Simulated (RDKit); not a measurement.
Input for RDKit: UFF on CH6Si (SMILES C[SiH3]).

```python
from rdkit import Chem
from rdkit.Chem import AllChem, rdDetermineBonds

blocks = [
'''8

C    -1.28045160    0.33081196    3.90957789
Si    0.47073104   -0.06941330    4.45226990
H    -1.44304325    1.40973956    3.88471249
H    -2.00571133   -0.10427655    4.59972421
H    -1.48842115   -0.06508484    2.91448368
H     1.46072269    0.58616106    3.56518112
H     0.70768292   -1.53279992    4.41614132
H     0.70074178    0.40729085    5.83829014
''',
]
mol = None
for b in blocks:
    f = Chem.MolFromXYZBlock(b)
    rdDetermineBonds.DetermineBonds(f, charge=0)
    mol = f if mol is None else Chem.CombineMols(mol, f)
Chem.SanitizeMol(mol)
print(Chem.MolToSmiles(Chem.RemoveHs(mol)))
ff = AllChem.UFFGetMoleculeForceField(mol, vdwThresh=100.0, ignoreInterfragInteractions=False)
e = ff.CalcEnergy()
print(f'UFF energy {e:.6f} kcal/mol')
```

Program output:

```
C[SiH3]
UFF energy 0.369655 kcal/mol
```

The run finished.

Cost: very roughly 0.010 core-seconds.
